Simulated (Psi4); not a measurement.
# CN− (cyanide): CCSD(T)/aug-cc-pVTZ

Aim: the vertical singlet–triplet gap of CN− (cyanide) at CCSD(T)/aug-cc-pVTZ, from 2 runs. 

Program for the calculation: Psi4 1.11.

2 further runs of the same task are left out: 2 set aside as unsound or not needed.

## Step 1: Starting point

CN−: 2 atoms, total charge -1, spin state singlet. SMILES: `[C-]#N`. The coordinates come from a PBE0-D4/def2-TZVPD relaxation.

Bond lengths: C1–N2 1.170 Å.

## Step 2: The energy at CCSD(T)/aug-cc-pVTZ

input.json reads:

```json
{
  "schema_name": "qcschema_input",
  "schema_version": 1,
  "molecule": {
    "schema_name": "qcschema_molecule",
    "schema_version": 2,
    "symbols": ["C", "N"],
    "geometry": [0.94429614, -0.30556871, 0.48622653, -0.94429614, 0.30556871, -0.48622653],
    "molecular_charge": -1,
    "molecular_multiplicity": 1,
    "fix_symmetry": "c1"
  },
  "driver": "energy",
  "model": {
    "method": "ccsd(t)",
    "basis": "aug-cc-pVTZ"
  },
  "keywords": {
    "puream": true,
    "e_convergence": 1e-09,
    "d_convergence": 1e-08,
    "scf_type": "pk",
    "num_frozen_docc": 2
  }
}
```

The run is started by

```bash
psi4 --qcschema input.json -n 1 --memory 1600MB
```

stdout:

```text
[...]
  Running in c1 symmetry.
[...]
  Nuclear repulsion =   19.000956390798841
[...]
  Multiplicity = 1
[...]
  Nalpha       = 7
  Nbeta        = 7
[...]
    Number of basis functions: 92
[...]
   @RHF iter   1:   -92.25333428841067   -1.04055e+00   4.54266e-03 DIIS/ADIIS
[...]
   @RHF iter  10:   -92.34257508828303   -5.65592e-12   4.31196e-09 DIIS
[...]
    Orbital Energies [Eh]
    ---------------------
    Doubly Occupied:
       1A    -15.285926     2A    -10.967597     3A     -0.928426
       4A     -0.340251     5A     -0.194592     6A     -0.194592
       7A     -0.192541
[...]
  @RHF Final Energy:   -92.34257508828303
   => Energetics <=
    Nuclear Repulsion Energy =             19.0009563907988408
    One-Electron Energy =                -166.4792101225741021
    Two-Electron Energy =                  55.1356786434922199
    Total Energy =                        -92.3425750882830414
[...]
 Multipole Moments:
 ------------------------------------------------------------------------------------
     Multipole            Electronic (a.u.)      Nuclear  (a.u.)        Total (a.u.)
 ------------------------------------------------------------------------------------
 L = 1.  Multiply by 2.5417464519 to convert [e a0] to [Debye]
 Dipole X            :          0.0000000           -0.0000000            0.0000000
 Dipole Y            :         -0.0000000            0.0000000           -0.0000000
 Dipole Z            :         -0.1619499            0.0015679           -0.1603821
 Magnitude           :                                                    0.1603821
[...]
      * MP2 total energy                      =  -92.692279117285850
[...]
      * CCSD total energy                     =  -92.692779464420141
[...]
      * CCSD(T) total energy                  =  -92.712656884977108
[...]
```

The result, in JSON:

```text
{
 "driver": "energy",
 "model": {
  "method": "ccsd(t)",
  "basis": "aug-cc-pVTZ"
 },
 "success": true,
 "return_result": -92.71265688497711,
 "properties": {
  "calcinfo_nbasis": 92,
  "calcinfo_nmo": 92,
  "calcinfo_nalpha": 7,
  "calcinfo_nbeta": 7,
  "calcinfo_natom": 2,
  "nuclear_repulsion_energy": 19.00095639079884,
  "return_energy": -92.71265688497711,
  "scf_one_electron_energy": -166.4792101225741,
  "scf_two_electron_energy": 55.13567864349222,
  "scf_dipole_moment": [3.4872909838584403e-15, -4.254383000397727e-15, -0.16038208340458615],
  "scf_total_energy": -92.34257508828303,
  "scf_iterations": 10,
  "mp2_same_spin_correlation_energy": -0.08895694595118786,
  "mp2_opposite_spin_correlation_energy": -0.2607470830513359,
  "mp2_singles_energy": -3.304860847130678e-26,
  "mp2_doubles_energy": -0.3497040290025238,
  "mp2_correlation_energy": -0.3497040290025238,
  "mp2_total_energy": -92.69227911728585,
  "ccsd_same_spin_correlation_energy": -0.07492410647903958,
  "ccsd_opposite_spin_correlation_energy": -0.2752802696577744,
  "ccsd_singles_energy": 0.0,
  "ccsd_doubles_energy": -0.350204376136814,
  "ccsd_correlation_energy": -0.3502043761368163,
  "ccsd_total_energy": -92.69277946442014,
  "ccsd_iterations": 17,
  "ccsd_prt_pr_correlation_energy": -0.37008179669378094,
  "ccsd_prt_pr_total_energy": -92.71265688497711
 }
}
```

It took 27 s on 1 thread of Intel Xeon Platinum 8259CL at 2.50GHz (Skylake/Cascade Lake), shared host; peak memory 1 GiB.

## Step 3: The triplet

run_ase.py reads:

```python
import numpy as np
from ase.calculators.psi4 import Psi4
from ase import Atoms

a = Atoms(['C', 'N'], positions=[
    [0.499700, -0.161700, 0.257300],
    [-0.499700, 0.161700, -0.257300],
])
calc = Psi4(atoms=a, method='ccsd(t)', basis='aug-cc-pVTZ', memory='1600MB', num_threads=1, charge=-1, multiplicity=3, label='cn', reference='uhf')
calc.psi4.set_options({'puream': True, 'e_convergence': 1e-09, 'd_convergence': 1e-08, 'scf_type': 'pk', 'num_frozen_docc': 2, 'maxiter': 100})
a.calc = calc

print(f'energy: {a.get_potential_energy():.6f} eV')
```

The run is started by

```bash
python run_ase.py
```

cn.dat:

```text
[...]
  Running in c1 symmetry.
[...]
  Nuclear repulsion =   19.000956281889881
[...]
  Multiplicity = 3
[...]
  Nalpha       = 8
  Nbeta        = 6
[...]
    Number of basis functions: 92
[...]
   @UHF iter   1:   -91.99362369788950   -7.80836e-01   5.57998e-03 DIIS/ADIIS
[...]
   @UHF iter  24:   -92.15779518597817   -5.41434e-12   2.47497e-09 DIIS
[...]
   @S^2 Observed:                2.289132907E+00
[...]
    Orbital Energies [Eh]
    ---------------------
    Alpha Occupied:
       1A    -15.438171     2A    -11.201589     3A     -1.084554
       4A     -0.576447     5A     -0.410212     6A     -0.359736
       7A     -0.356142     8A      0.076092
    Alpha Virtual:
       9A      0.177971    10A      0.197144    11A      0.206563
      12A      0.260553    13A      0.264504    14A      0.271004
      15A      0.331217    16A      0.345401    17A      0.389006
      18A      0.439760    19A      0.440309    20A      0.503150
      21A      0.554991    22A      0.558043    23A      0.608041
      24A      0.613494    25A      0.623935    26A      0.678306
[...]
  @UHF Final Energy:   -92.15779518597817
   => Energetics <=
    Nuclear Repulsion Energy =             19.0009562818898807
    One-Electron Energy =                -164.0949540358587342
    Two-Electron Energy =                  52.9362025679906907
    Total Energy =                        -92.1577951859781734
  UHF NO Occupations:
  HONO-2 :    6  A 1.9086829
  HONO-1 :    7  A 1.0000000
[...]
 Multipole Moments:
 ------------------------------------------------------------------------------------
     Multipole            Electronic (a.u.)      Nuclear  (a.u.)        Total (a.u.)
 ------------------------------------------------------------------------------------
 L = 1.  Multiply by 2.5417464519 to convert [e a0] to [Debye]
 Dipole X            :         -1.4491848            0.0013396           -1.4478452
 Dipole Y            :          0.4689477           -0.0004335            0.4685143
 Dipole Z            :         -0.7461982            0.0006898           -0.7455085
 Magnitude           :                                                    1.6945631
[...]
      * MP2 total energy                      =  -92.453679461672138
[...]
      * CCSD total energy                     =  -92.484277887153738
[...]
      * CCSD(T) total energy                     =  -92.504041563710132
```

On the terminal:

```text
energy: -2517.163184 eV
```

Run time: 74 s. Hardware: 1 thread of Intel Xeon Platinum 8259CL at 2.50GHz (Skylake/Cascade Lake), shared host; peak memory 1.1 GiB.

## Step 4: Outcome

At CCSD(T)/aug-cc-pVTZ, 2 core orbitals frozen:

| quantity | value |
| --- | --- |
| singlet: total energy | -92.71266 Eh |
| singlet: HOMO energy (Hartree–Fock orbitals) | -5.24 eV |
| singlet: LUMO energy (Hartree–Fock orbitals) | 5.70 eV |
| singlet: HOMO–LUMO gap (to an unbound level, set by the basis) | 10.94 eV |
| singlet: correlation energy (2 core orbitals frozen) | -370.1 mEh |
| singlet: (T) correction | -19.88 mEh |
| singlet: T1 diagnostic | 0.017 |
| triplet: total energy | -92.50404 Eh |
| triplet: HOMO energy (Hartree–Fock orbitals) (highest over α and β) | 2.07 eV |
| triplet: LUMO energy (Hartree–Fock orbitals) (lowest over α and β) | 3.42 eV |
| triplet: correlation energy (2 core orbitals frozen) | -346.2 mEh |
| triplet: (T) correction | -19.76 mEh |
| triplet: ⟨S²⟩ of the reference determinant | 2.289 |
| triplet: T1 diagnostic | 0.134 |
| vertical energy of the triplet above the singlet | 5.677 eV |

In words: At this shape the triplet lies 5.68 eV (548 kJ/mol) above the singlet. For an anion a state so high probably lies above electron detachment. The triples (singlet) make up 5.4 % of the correlation energy. ⟨S²⟩ (triplet) is 2.29 where a pure triplet has 2.00: the reference is spin-contaminated. The T1 diagnostic (triplet) of 0.134 is above the customary mark for such species, so a single reference may not serve. The triples (triplet) make up 5.7 % of the correlation energy. The HOMO (triplet) lies at positive energy, 2.07 eV: the electron is unbound at this level or held by a compact basis; values depend on the basis.
